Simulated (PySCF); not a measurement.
Compound: C₂H₂F₂OS.
Numbering: `[F:1][CH:2]([F:3])[O:4][CH:5]=[S:6]` (hydrogens: H7 on C2; H8 on C5)

Structure optimised with GFN2-xTB, isolated species.

Q: List the bond lengths, angles and torsions at this level.

A: 
```tsv
bond	length (Å)	order
F1–C2, C2–F3	1.339	single
C2–O4	1.375	single
O4–C5	1.341	single
C5=S6	1.608	double
C2–H7	1.105	single
C5–H8	1.086	single
```

Bonds in one row agree within 0.01 Å and their mean is given. Orders are formal, as drawn. A selection of angles:
```tsv
angle	degrees
F1–C2–F3	106.9
F1–C2–O4	108.1
F1–C2–H7	109.7
F3–C2–O4	109.9
O4–C2–H7	113.1
C2–O4–C5	119.4
O4–C5–S6	127.4
O4–C5–H8	109.5
S6–C5–H8	123.1
```

Dihedral angles: F1–C2–O4–C5 -142° (anticlinal); C2–O4–C5–S6 0° (synperiplanar). The mirror-image conformer, all signs reversed, is as good.

Of the pairs four or more bonds apart, S6···H7 is among the closest relative to their van der Waals radii: 2.53 Å, 84 % of the sum of Bondi's values. The 2 C–O bonds span 1.341 Å (O4–C5, drawn single) to 1.375 Å (C2–O4, drawn single), a spread of 0.034 Å.

Point group: C1 (no symmetry element, even within 0.4 Å). Whether it is a minimum is left open (no frequencies). The numbers are those of one conformer.

The numbers are calculated, not measured.

Cost: the PBE0/pcSseg-1 NMR shielding run behind this (8 atoms in its input) took 17 s of wall time on one thread of Arm Neoverse N1, with a peak memory of 0.52 GiB. The host was shared with other jobs.
